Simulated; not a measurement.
A calculation on SnSe (Pnma, No. 62) returned cohesive energy 3.34 eV/atom, band gap 0.62 eV.

Task: Which level of theory produced these numbers?
A) PBE
B) r²SCAN
C) PBEsol
D) PBE-D3(BJ)

Result: A, PBE

The others give: PBEsol 3.73 eV/atom, 0.36 eV; r²SCAN 3.35 eV/atom, 1.01 eV; PBE-D3(BJ) 3.69 eV/atom, 0.43 eV.

Unless a cell is named, each level is at its own relaxed cell (PBE 28.30, PBE-D3(BJ) 26.24, PBEsol 25.87, r²SCAN 28.28 Å³/atom).

Levels without +SOC have no spin–orbit coupling; where heavier elements are present it shifts gaps, mostly down, and can invert bands. Density-functional gaps are differences of (generalised) Kohn–Sham levels.

The program's density-functional and Hartree–Fock values are scalar-relativistic unless marked +SOC, with PAW data made under PBE.
